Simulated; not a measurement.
## Relative stability

The two ends of one reaction step of C2H5FO, singlet (PBE0-D4/def2-TZVP).

A:

O1  (-2.163, -0.254, 0.913)
C2  (0.886, -0.589, -0.425)
H3  (0.484, -0.910, -1.376)
H4  (1.136, -1.333, 0.320)
C5  (1.085, 0.698, -0.212)
F6  (1.591, 1.160, 0.930)
H7  (0.869, 1.495, -0.915)
H8  (-1.236, -0.191, 0.658)
H9  (-2.652, -0.076, 0.107)
(Å)

B:

```
atom    x (Å)    y (Å)    z (Å)
  O1  -1.0417  -1.0983   0.5410
  C2   0.0132  -0.6292  -0.2600
  H3  -0.2337  -0.6741  -1.3322
  H4   0.8520  -1.3074  -0.0865
  C5   0.4417   0.7798   0.0525
  F6   0.9625   0.8718   1.3252
  H7   1.2115   1.1021  -0.6575
  H8  -0.4062   1.4732  -0.0113
  H9  -1.7990  -0.5178   0.4289
```

Program: an electronic-structure code. Basis: def2-TZVPP. Cores are frozen in the correlated methods. B3LYP uses VWN-RPA correlation.

Problem. Which structure is lower at CCSD(T), and by how much? (Judge from chemistry; the value comes from the calculation.)

Solution. By the calculation: B, by 9.14 kcal/mol (electronic energy, against the other). By their contacts, A is a complex of C₂H₃F (C=CF) + H₂O and B is C₂H₅FO (OCCF).

All methods give the same order:

```
      method  E(B) − E(A) (kcal/mol)
       SPW92                  -15.19
      PBE-D4                   -9.26
     BLYP-D4                   -5.56
   r2SCAN-D4                  -10.37
      B97M-V                   -9.69
     PBE0-D4                  -12.12
    B3LYP-D4                   -8.30
  r2SCAN0-D4                  -12.35
    BHLYP-D4                  -11.43
CAM-B3LYP-D4                  -10.85
     wB97X-V                  -13.07
     wB97M-V                  -10.20
      B2PLYP                   -8.51
    PBE-QIDH                  -12.99
  RPA on PBE                  -10.03
          HF                  -10.46
         MP2                   -9.42
        CCSD                   -9.92
     CCSD(T)                   -9.14
```

No T1 diagnostic of these runs exceeds 0.012.

For scale, one of the runs: CCSD(T)/def2-TZVPP, 194 basis functions (an equivalent command: `dft run in.yaml --threads 4`). Time: 46 s of wall clock on 4 CPU threads; the host was shared. Peak host memory: 2.4 GiB.
